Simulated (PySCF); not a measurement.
Question: Write Cartesian coordinates for `C=CPC` as optimised with GFN2-xTB.

Answer: 
```xyz
11
C3H7P angstrom
C      1.9556   -0.1723   -0.5852
C      0.9490   -0.3394    0.2567
P     -0.2876    0.9240    0.6772
C     -1.7952   -0.0153    0.1355
H      2.0918    0.7483   -1.1301
H      2.6875   -0.9444   -0.7619
H      0.8450   -1.2635    0.8149
H     -0.1411    1.6585   -0.5065
H     -1.6531   -0.4638   -0.8459
H     -2.6413    0.6683    0.1088
H     -2.0052   -0.7976    0.8639
```

Orientation and origin are arbitrary. Atoms count from 1 in this order. Of the pairs four or more bonds apart, H5···H8 is among the closest relative to their van der Waals radii: 2.49 Å, 104 % of the sum of Bondi's values. P3 (phosphine phosphorus) is pyramidal (angles 97.7°, 96.0° and 95.6°, sum 289.2°, 0.84 Å off the plane of its three neighbours). The C–P distances run from 1.817 Å (C2–P3, drawn single) to 1.857 Å (P3–C4, drawn single), a spread of 0.040 Å.

Bonds between heavy atoms (Å): C1=C2 1.323, C2–P3 1.817, P3–C4 1.857.

The geometry is computed with GFN2-xTB (gas phase).

Point group: C1 (no symmetry element, even within 0.4 Å). Not checked by GFN2-xTB frequencies. One conformer, not necessarily the lowest (C1–C2–P3–C4 121°).

Timing: the TDDFT CAM-B3LYP/def2-SVPD run behind this (11 atoms in its input) needed 20 s of wall time on one thread (processor not recorded).
